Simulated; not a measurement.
# doublet BH4O at 3 levels

Aim: a comparison of 3 runs (U-wB97X/STO-3G, UPBE/STO-3G, UCCSDTQ/STO-3G) of doublet BH4O. 

The results are computed with an electronic-structure code.

### 1 The molecule

The species is BH4O (6 atoms), meant as a doublet with charge 0. SMILES of the parent species: `[BH3-]O`. The coordinates come from a GFN2-xTB relaxation. That shape belongs to the parent species and isn't relaxed for this state.

Bond lengths: B1–O2 1.506 Å, B1–H3 1.247 Å, B1–H4 1.218 Å, B1–H5 1.247 Å, O2–H6 0.957 Å. Angles: B1–O2–H6 105.4°, O2–B1–H3 110.8°, O2–B1–H4 108.0°, O2–B1–H5 110.8°, H3–B1–H4 109.7°, H3–B1–H5 107.7°, H4–B1–H5 109.8°.

### 2 The energy at U-wB97X/STO-3G (run 1)

File in.yaml:

```yaml
crystal:
  periodic: [false, false, false]
  atoms:
    - {symbol: B, position_ang: [-0.074670, -0.173680, -0.316420]}
    - {symbol: O, position_ang: [-0.013550, 1.016190, 0.603980]}
    - {symbol: H, position_ang: [1.062740, -0.650510, -0.499740]}
    - {symbol: H, position_ang: [-0.542300, 0.195170, -1.379270]}
    - {symbol: H, position_ang: [-0.789000, -1.072510, 0.169030]}
    - {symbol: H, position_ang: [0.356770, 0.685330, 1.422430]}
basis:
  gaussian:
    orbitals: STO-3G
magnetization:
  spin_polarized: true
  initial_magnetization: 1
hamiltonian:
  xc: {name: wB97X}
accuracy: high
```

On the command line:

```sh
$ dft run in.yaml --threads 1 --pin off --max-ram 2610MiB --events-out events.jsonl --progress --plain --runs-dir runs
```

Log:

```text
Warning: RAYON_NUM_THREADS=1 ignored (pool sized by the plan → 1); use --threads N
Functional definition: wB97X
  name "wB97X"
  parameter omega = 0.3/bohr
  parameter cx = 0.157706
  parameter cx1 = 0.726479
  parameter cx2 = 1.04760
  parameter cx3 = -5.70635
  parameter cx4 = 13.2794
  parameter css1 = -4.33879
  parameter css2 = 18.2308
  parameter css3 = -31.7430
  parameter css4 = 17.2901
  parameter cos1 = 2.37031
  parameter cos2 = -11.3995
  parameter cos3 = 6.58405
  parameter cos4 = -3.78132
  exchange = spin_sum(e_x_unif_sr(omega)*poly(b97_u_x, 1 - cx, cx1, cx2, cx3, cx4)) + cx*exact_x_sr(omega)
      + exact_x_lr(omega)
  correlation = spin_sum(e_c_pw_same_spin*poly(b97_u_same, 1, css1, css2, css3, css4))
      + integral(e_c_pw_opposite_spin*poly(b97_u_opposite, 1, cos1, cos2, cos3, cos4))
229 factors; integrals over basis functions are off by at most 3.2e-8 eV
135 factors; integrals over basis functions are off by at most 8.6e-10 eV
mean field evaluation 1: about -2748.3341 eV, gradient 8.0e0 eV
mean field evaluation 2: about -2748.9283 eV, gradient 1.7e0 eV
mean field evaluation 4: about -2748.9570 eV, gradient 1.9e-1 eV
mean field evaluation 8: about -2748.9140 eV, gradient 1.6e-2 eV
mean field evaluation 16: about -2748.9140 eV, gradient 1.1e-5 eV
mean field -2748.91400973 eV, -101.0207265768 hartree, gradient 9.1e-8 eV, S^2 0.754199; 0 other end points of the search recorded, 0 dependent functions left out
reference -2748.91400819 eV, -101.0207265201 hartree; 9, 8 occupied and 5, 6 virtual orbitals, 229 factors
Total energy: -2748.91400819 eV, -101.0207265201 hartree
```

Wall time 6.6 s (1 thread of Arm Neoverse V2, shared host); peak memory 0.35 GiB.

### 3 The energy at UPBE/STO-3G (run 2)

in.yaml: that of step 2 with these lines changed.

```diff
@@ -10,9 +10,5 @@
 basis:
-  gaussian:
-    orbitals: STO-3G
-magnetization:
-  spin_polarized: true
-  initial_magnetization: 1
-hamiltonian:
-  xc: {name: wB97X}
+  gaussian: {orbitals: STO-3G}
+magnetization: {spin_polarized: true, initial_magnetization: 1}
+hamiltonian: {xc: {name: PBE}}
 accuracy: high
```

On the command line:

```sh
$ dft run in.yaml --threads 1 --pin off --max-ram 2610MiB --events-out events.jsonl --progress --plain --runs-dir runs
```

Log:

```text
Warning: RAYON_NUM_THREADS=1 ignored (pool sized by the plan → 1); use --threads N
Functional definition: PBE
  name "PBE"
  parameter kappa = 0.804
  parameter beta = 0.06672455060314922
  exchange = pbe_x(kappa = kappa, mu = beta*pi^2/3)
  correlation = pbe_c(beta = beta)
229 factors; integrals over basis functions are off by at most 3.2e-8 eV
mean field evaluation 1: about -2745.0107 eV, gradient 1.1e1 eV
mean field evaluation 2: about -2738.4954 eV, gradient 2.5e1 eV
mean field evaluation 4: about -2746.0321 eV, gradient 3.4e0 eV
mean field evaluation 8: about -2746.0650 eV, gradient 1.0e-1 eV
mean field evaluation 16: about -2746.0651 eV, gradient 1.5e-6 eV
mean field -2746.06510516 eV, -100.9160312647 hartree, gradient 1.1e-8 eV, S^2 0.751903; 1 other end points of the search recorded, 0 dependent functions left out
reference -2746.06510692 eV, -100.9160313296 hartree; 9, 8 occupied and 5, 6 virtual orbitals, 229 factors
Total energy: -2746.06510692 eV, -100.9160313296 hartree
```

Wall time 1.3 s (1 thread of Arm Neoverse V2, shared host); peak memory 0.12 GiB.

### 4 A single-point energy at UCCSDTQ/STO-3G (run 3)

File input.yaml:

```yaml
crystal:
  periodic: [false, false, false]
  atoms:
    - symbol: B
      position_ang: [-0.074670, -0.173680, -0.316420]
    - symbol: O
      position_ang: [-0.013550, 1.016190, 0.603980]
    - symbol: H
      position_ang: [1.062740, -0.650510, -0.499740]
    - symbol: H
      position_ang: [-0.542300, 0.195170, -1.379270]
    - symbol: H
      position_ang: [-0.789000, -1.072510, 0.169030]
    - symbol: H
      position_ang: [0.356770, 0.685330, 1.422430]
basis:
  gaussian: {orbitals: STO-3G}
magnetization: {spin_polarized: true, initial_magnetization: 1}
correlation: {method: ccsdtq, frozen_orbitals: {B: 1, H: 0, O: 1}}
accuracy: high
scf: {omitted_lower_state_checks: [cluster_reference, increment]}
```

On the command line:

```sh
$ dft run input.yaml --threads 1 --pin off --max-ram 2610MiB --events-out events.jsonl --progress --plain --runs-dir runs
```

Log (excerpt; [...] marks lines left out):

```text
Warning: RAYON_NUM_THREADS=1 ignored (pool sized by the plan → 1); use --threads N
Functional definition: HF
  name "HF"
[...]
229 factors; integrals over basis functions are off by at most 3.2e-8 eV
[...]
mean field -2733.87143705 eV, -100.4679222271 hartree, gradient 2.6e-8 eV, S^2 0.758530; 0 other end points of the search recorded, 0 dependent functions left out
2 core orbitals not correlated: weight in the atoms' cores, before any rotation towards them, 1.000 or more for the frozen orbitals, at most 0.000 for the correlated occupied ones
reference -2733.87143705 eV, -100.4679222271 hartree; 7, 6 occupied and 5, 6 virtual orbitals, 229 factors
second order -1.95185078 eV of doubles, -0.00000000 eV of singles
cycle   1  -2.46565989 eV  change   -5.1e-1 eV  update   6.5e-2
[...]
cycle  29  -2.91711832 eV  change   4.9e-11 eV  update   1.3e-9
Total energy: -2736.78855538 eV, -100.5751243482 hartree
Checks for a lower state left out: cluster_reference, increment
```

It took 25 s on 1 thread of Arm Neoverse V2, shared host; peak memory 0.25 GiB.

### 5 The series

| run | level | frozen core orbitals | energy (Eh) | ⟨S²⟩ | wall time |
| --- | --- | --- | --- | --- | --- |
| 1 | U-wB97X/STO-3G | – | -101.020727 | 0.754 | 6.6 s |
| 2 | UPBE/STO-3G | – | -100.916031 | 0.752 | 1.3 s |
| 3 | UCCSDTQ/STO-3G | 2 | -100.575124 | 0.759 | 25 s |

### 6 Summary of results

```
                                          quantity          value
                               run 3: total energy  -100.57512 Eh
run 3: correlation energy (2 core orbitals frozen)     -107.2 mEh
          run 3: ⟨S²⟩ of the reference determinant          0.759
                              run 3: T1 diagnostic          0.034
```

What this shows: Totals of different functionals can't be ranked against each other. In runs 1, 2, 3 the basis is minimal, so the values are rough. All runs together took 33 s, the longest 25 s.
